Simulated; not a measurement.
Consider the substitution at a C–C bond: `CC(O)CO` + CH₃SH → `CSCO` + `CCO`.

Program: an electronic-structure code. Geometries: PBE0-D4/def2-TZVP. ΔE: electronic, gas phase. CCSD(T)/CBS adds triple-zeta CCSD(T) − MP2 to the extrapolated MP2 energy (def2 sets, frozen cores). This one scheme is used for every species. Functionals use def2-TZVPP. B3LYP here is the variant with VWN-RPA as its local correlation; programs differ in this. One conformer a species, not always the lowest.

```
         level  ΔE (eV)
      B3LYP-D4     0.12
      PBE-QIDH     0.17
  MP2/def2-SVP     0.30
MP2/def2-TZVPP     0.18
```

(1) What does CCSD(T)/CBS give? (An estimate is asked.)

(2) What do rigid-rotor, harmonic-oscillator terms from PBE0-D4/def2-TZVP frequencies (298.15 K, 1 bar) make of the CCSD(T)/CBS value? (An estimate is asked.)

Largest T1 diagnostic among the species: 0.011.

Answers

(1) The program gave: +0.18 eV. The listed levels differ from it by -0.06, -0.01, 0.12, 0.00 eV.

(2) The program gave: ΔZPE = +0.04 eV, ΔH = +0.23 eV, ΔS = 9 J/(mol·K), ΔG = +0.20 eV.

From PBE to PBE0 (25 % exact exchange), in def2-TZVPP and without D4, ΔE moves by +0.06 eV. Leaving LDA and LC-ωPBE aside and taking each functional with its dispersion term where it has one, the values, not all of them listed here, spread over 0.13 eV, from revPBE-D4 to CAM-B3LYP-D4. LDA lies +0.11 eV from PBE without D4. At CCSD(T), def2-SVP lies +0.13 eV from the extrapolated value and def2-TZVPP +0.03 eV.

CCSD(T)/CBS has its own doubt, a few kJ/mol and more with outer-core shells, so smaller differences from it don't rank the levels.

Wall times of runs on species here (6 to 13 atoms): revPBE-D4/def2-TZVPP single point (4 runs), 0.3 to 2.2 s each; LC-wPBE/def2-TZVPP single point (3 runs), 0.4 to 2.7 s each; B3LYP-D4/def2-TZVPP single point (4 runs), 0.5 to 4.7 s each; PBE0-D4/def2-TZVP vibrational analysis (4 runs), 7.5 s to 2.5 min each. They ran on 2 to 4 threads of various AMD EPYC, Arm Neoverse and Intel Xeon processors (where recorded). Some hosts were shared, so the times are rough. The program was a development build.
